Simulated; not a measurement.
Breaking the C1–N2 bond in CHN (SMILES C#N) (multiplicity 1 held, fragments rigid). Energies count from the point at 1.146 Å.
Geometry at that point (charge 0, multiplicity 1):
```
atom   x (Å)   y (Å)    z (Å)
----  ------  ------  -------
C     0.0000  0.0000  -0.4969
N     0.0000  0.0000   0.6493
H     0.0000  0.0000  -1.5636
```

Restricted levels (R-, RO-) in cc, def2 and unpolarised 6-31G sets keep to the state of the molecule at rest. U- levels take the lowest unrestricted solution at each point, which mixes spins at long bonds. Active spaces are followed from a long bond inwards. Curves can end on different states.

Correlated levels freeze the cores.

The values were computed with an electronic-structure code (Gaussian orbitals). Values without a source in brackets are computed.

Energies in kcal/mol.

```tsv
R (Å)	R-HF/cc-pVTZ	R-B3LYP/cc-pVTZ	U-B3LYP/cc-pVTZ	R-SCS-MP2/cc-pVTZ	CASSCF(6,6)/cc-pVTZ	FIC-MRCISD+Q on CASSCF(6,6)/cc-pVTZ
0.917	117.8	129.2	129.2	139.5	140.3	139.1
1.032	17.6	24.6	24.6	29.7	29.7	29.3
1.146	0.0	0.0	0.0	0.0	0.0	0.0
1.261	23.8	14.9	14.9	9.0	10.1	10.3
1.375	66.9	47.8	47.8	34.3	37.9	38.2
1.547	142.4	106.9	105.5	79.2	88.5	88.8
1.719	212.8	163.2	150.4	125.6	134.0	135.2
2.006	289.6	237.1	200.1	232.8	184.2	190.4
2.292	326.1	284.7	227.5	294.5	205.6	218.6
2.636	351.0	315.9	241.2	323.6	213.1	230.3
3.095	371.5	334.8	246.9	335.1	215.2	234.0
3.668	387.0	344.6	248.6	331.0	215.7	234.9
```

Doubts at one or more of the structures used: a restricted determinant that unrestricted orbitals would lower (R-HF/cc-pVTZ, R-B3LYP/cc-pVTZ, R-SCS-MP2/cc-pVTZ); a spin-contaminated determinant (U-B3LYP/cc-pVTZ).

The program is a quantum-chemistry and plane-wave code.
